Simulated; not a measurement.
Input file:

```yaml
crystal:
  periodic: [false, false, false]
  atoms:
    - { symbol: B, position_ang: [-0.496, -0.6854, 0.2022] }
    - { symbol: "N", position_ang: [-0.0215, 1.0426, 0.3839] }
    - { symbol: H, position_ang: [-1.6104, -0.7807, -0.1224] }
    - { symbol: H, position_ang: [-0.0044, -1.3601, 1.0202] }
    - { symbol: H, position_ang: [0.5379, 0.5387, -0.7256] }
    - { symbol: O, position_ang: [0.5074, -0.6372, -1.2275] }
    - { symbol: H, position_ang: [0.5406, 1.2638, 1.1907] }
    - { symbol: H, position_ang: [-0.7796, 1.6973, 0.279] }
    - { symbol: H, position_ang: [1.3259, -1.079, -1.0004] }
magnetization:
  spin_polarized: true
basis:
  gaussian: { orbitals: cc-pVDZ }
hamiltonian:
  xc: cam_b3lyp
relax:
  f_tol: 0.15
  max_steps: 25
  restrain:
    - { distance: [0, 5], at: 1.5, k: 30.0 }
    - { distance: [4, 1], at: 1.02, k: 30.0 }
    - { distance: [0, 1], at: 2.85, k: 30.0 }
    - { distance: [4, 5], at: 2.27, k: 30.0 }
```

Command:

```bash
$ dft run input.yaml --threads 2 --pin off --max-ram 3072MiB --backend cpu --events-out ev --progress --plain --runs-dir out
```

Hardware: 2 threads of Arm Neoverse V2, with other jobs on the host.

Roughly how long does this run take, and how much memory?

17 s, with a peak of 0.17 GiB, for 10 ionic steps.
